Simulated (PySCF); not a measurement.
**One shape, several levels: SiHClO (SMILES O[Si]Cl)**

We compute a comparison of 6 runs (MP2/STO-3G, BCCD(T)/STO-3G, CCSDT(Q)/STO-3G, CCSDT/STO-3G, CISD/STO-3G, CCSD(T)/STO-3G) of SiHClO. 

The calculation is run with PySCF 2.14.0.

## (1) The structure to begin with

SiHClO: 4 atoms, total charge 0, spin state singlet. As SMILES, `O[Si]Cl`. The O1–H4 distance was set to 2.118 Å, away from the relaxed value. At this shape the atoms don't form one bonded unit as the SMILES string has it.

Bond lengths: O1–Si2 1.637 Å, Si2–Cl3 2.110 Å. Angles: O1–Si2–Cl3 101.3°.

## (2) A single-point energy at MP2/STO-3G (run 1)

File run.py:

```python
from pyscf import gto, mp

mol = gto.M(
    atom=[
    ('O', (-1.692986, -0.186029, 0.256850)),
    ('Si', (-1.215386, -1.425929, 1.212550)),
    ('Cl', (0.881114, -1.337229, 0.986950)),
    ('H', (-0.260800, 0.980400, -0.780000)),
],
    basis='sto-3g',
    verbose=4,
    max_memory=1860,
)

mf = mol.RHF()
mf.conv_tol = 1e-10
mf.kernel()
if not mf.converged:
    mf = mf.newton().run(mf.mo_coeff, mf.mo_occ)

pt = mp.MP2(mf, frozen=11).run()
energy = pt.e_tot
print('E = %.10f Eh' % energy)
```

Run with:

```
$ OMP_NUM_THREADS=1 python run.py
```

The log of the run:

```text
PySCF version 2.14.0

[... 64 lines left out ...]
converged SCF energy = -814.347988838931
[... 1 line left out ...]
******** <class 'pyscf.mp.mp2.RMP2'> ********
nocc = 9, nmo = 13
frozen orbitals 11
E(RMP2) = -814.536856397477  E_corr = -0.188867558546048
E(SCS-RMP2) = -814.549556727847  E_corr = -0.201567888916042
E_corr(same-spin) = -0.0289305938529405
E_corr(oppo-spin) = -0.159936964693107
E = -814.5368563975 Eh
```

It took 0.83 s on 1 thread of Arm Neoverse V1, shared host; peak memory 0.12 GiB.

## (3) The energy at BCCD(T)/STO-3G (run 2)

File job.py:

```python
from pyscf import gto, cc
from pyscf.cc.bccd import bccd_kernel_

mol = gto.M(
    atom='''
O   -1.692986  -0.186029   0.256850
Si  -1.215386  -1.425929   1.212550
Cl   0.881114  -1.337229   0.986950
H   -0.260800   0.980400  -0.780000
''',
    max_memory=1860,
    verbose=4,
    spin=0,
    basis='sto-3g',
)

mf = mol.RHF()
mf.conv_tol = 1e-10
mf.kernel()
if not mf.converged:
    mf = mf.newton().run(mf.mo_coeff, mf.mo_occ)

mycc = cc.CCSD(mf, frozen=11).run()
mycc = bccd_kernel_(mycc, diis=True)
e_t = mycc.ccsd_t()
energy = mycc.e_tot + e_t
print('Final energy', energy)
```

Run with:

```
$ OMP_NUM_THREADS=1 python job.py
```

The log of the run:

```text
PySCF version 2.14.0

[... 64 lines left out ...]
converged SCF energy = -814.347988838931
[... 32 lines left out ...]
CCSD converged
[... 63 lines left out ...]
CCSD converged
[... 52 lines left out ...]
CCSD converged
[... 42 lines left out ...]
CCSD converged
[... 3 lines left out ...]
Final energy -814.6119768737273
```

It took 1.7 s on 1 thread of Arm Neoverse V1, shared host; peak memory 0.12 GiB.

Runs 3 to 4 aren't shown in full; the table further down has their settings and results.

## (4) A single-point energy at CISD/STO-3G (run 5)

File calc.py:

```python
from pyscf import gto, scf, ci

mol = gto.M(
    atom='O -1.692986 -0.186029 0.256850; Si -1.215386 -1.425929 1.212550; Cl 0.881114 -1.337229 0.986950; H -0.260800 0.980400 -0.780000',
    charge=0,
    basis='sto-3g',
    verbose=3,
    spin=0,
    max_memory=1860,
)

mf = scf.RHF(mol)
mf.conv_tol = 1e-10
mf.kernel()
if not mf.converged:
    mf = mf.newton().run(mf.mo_coeff, mf.mo_occ)

cisd = ci.CISD(mf, frozen=11)
cisd.kernel()
etot = cisd.e_tot
print('E(%s) = %.9f' % ('CISD', etot))
```

Run with:

```
$ OMP_NUM_THREADS=1 python calc.py
```

The log of the run:

```text
converged SCF energy = -814.347988838931
E(RCISD) = -814.5739946960945  E_corr = -0.2260058571633232
E(CISD) = -814.573994696
```

Wall time 0.77 s (1 thread of Arm Neoverse V1, shared host); peak memory 0.1 GiB.

## (5) The energy at CCSD(T)/STO-3G (run 6)

File input.py:

```python
from pyscf import gto, cc

molecule = gto.M(
    atom='''
O     -3.199280    -0.351544     0.485376
Si    -2.296747    -2.694615     2.291387
Cl     1.665064    -2.526997     1.865065
H     -0.492841     1.852687    -1.473986
''',
    spin=0,
    max_memory=1860,
    verbose=3,
    basis='sto-3g',
    unit='bohr',
    charge=0,
)

mf = molecule.RHF()
mf.conv_tol = 1e-10
mf.kernel()
if not mf.converged:
    mf = mf.newton().run(mf.mo_coeff, mf.mo_occ)

mycc = cc.CCSD(mf, frozen=11)
mycc.kernel()
e_t = mycc.ccsd_t()
e_final = mycc.e_tot + e_t
print('Final energy', e_final)
```

Run with:

```
$ OMP_NUM_THREADS=1 python input.py
```

The log of the run:

```text
converged SCF energy = -814.347988921365
E(CCSD) = -814.5967511822637  E_corr = -0.2487622608984828
CCSD(T) correction = -0.0154015264467569
Final energy -814.6121527087105
```

Run time: 1 s. Hardware: 1 thread of Arm Neoverse V1, shared host; peak memory 0.12 GiB.

## (6) The series

```tsv
run	level	energy (Eh)	dipole moment (D) of the reference	HOMO energy (eV)	LUMO energy (eV)	wall time
1	MP2/STO-3G	-814.536856	2.13	-6.47	2.02	0.83 s
2	BCCD(T)/STO-3G	-814.611977	–	–	–	1.7 s
3	CCSDT(Q)/STO-3G	-814.614731	2.13	-6.47	2.02	3.9 s
4	CCSDT/STO-3G	-814.613455	2.13	-6.47	2.02	2.4 s
5	CISD/STO-3G	-814.573995	2.13	-6.47	2.02	0.77 s
6	CCSD(T)/STO-3G	-814.612153	2.13	-6.47	2.02	1 s
```

## (7) Results

```
                                           quantity          value
                                run 6: total energy  -814.61215 Eh
        run 6: dipole moment (Hartree–Fock density)         2.13 D
         run 6: HOMO energy (Hartree–Fock orbitals)       -6.47 eV
         run 6: LUMO energy (Hartree–Fock orbitals)        2.02 eV
       run 6: HOMO–LUMO gap (Hartree–Fock orbitals)        8.49 eV
run 6: correlation energy (11 core orbitals frozen)     -264.2 mEh
                              run 6: (T) correction     -15.40 mEh
                               run 6: T1 diagnostic          0.041
```

What this shows: In runs 3, 4, 6 the T1 diagnostic is large, so a single reference may not serve. In runs 1, 2, 3, 4, 5, 6 the basis is minimal, so dipoles, gaps and forces are rough. All runs together took 11 s, the longest 3.9 s.
